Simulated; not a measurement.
The input, for the program:

```yaml
crystal:
  periodic: [false, false, false]
  atoms:
    - {symbol: B, position_ang: [0.000000, 0.000000, 0.000000]}
    - {symbol: B, position_ang: [0.000000, 0.000000, 1.792000]}
basis:
  gaussian: {orbitals: cc-pVDZ}
correlation: {method: sc_nevpt2, electrons: outside_noble_gas, active_space: {window: {electrons: 2, orbitals: 2}}}
```

```sh
$ dft run in.yaml --threads 1 --pin off --events-out ev --progress --plain --max-ram 2393MiB
```

Output:

```
266 factors; integrals over basis functions are off by at most 1.2e-3 eV
mean field evaluation 1: about -1334.1405 eV, gradient 5.2e0 eV
mean field evaluation 2: about -1334.1416 eV, gradient 5.2e0 eV
mean field evaluation 4: about -1334.3392 eV, gradient 4.4e-1 eV
mean field evaluation 8: about -1334.3409 eV, gradient 4.5e-5 eV
mean field evaluation 16: about -1335.3614 eV, gradient 1.3e-1 eV
mean field evaluation 32: about -1335.3564 eV, gradient 1.6e-1 eV
mean field -1335.35921245 eV, -49.0735459186 hartree, gradient 6.9e-7 eV, S^2 0.000000; 5 other end points of the search recorded, 0 dependent functions left out; unrestricted orbitals would lower it
reference -1335.35921245 eV, -49.0735459186 hartree; 5, 5 occupied and 23, 23 virtual orbitals, 266 factors
state -1335.96599663 eV, -49.0958448258 hartree
state -1335.96599663 eV, -49.0958448258 hartree; corrected -1338.12519784 eV, -49.1751940068 hartree
state -1335.70964584 eV, -49.0864241083 hartree
state -1335.70964584 eV, -49.0864241083 hartree; corrected -1338.05548435 eV, -49.1726320832 hartree
state -1335.96599663 eV, -49.0958448258 hartree; corrected -1338.12519784 eV, -49.1751940068 hartree
the orbitals are reached from a further start. From the first start the search ends at -1335.70964361 eV, -49.0864240262 hartree
Total energy: -1338.12519784 eV, -49.1751940068 hartree
```

Natural occupations: 1.8880 0.1120.

Ran on 1 thread of AMD EPYC 7B13, shared host: 0.51 s wall, 0.08 GiB peak host memory.
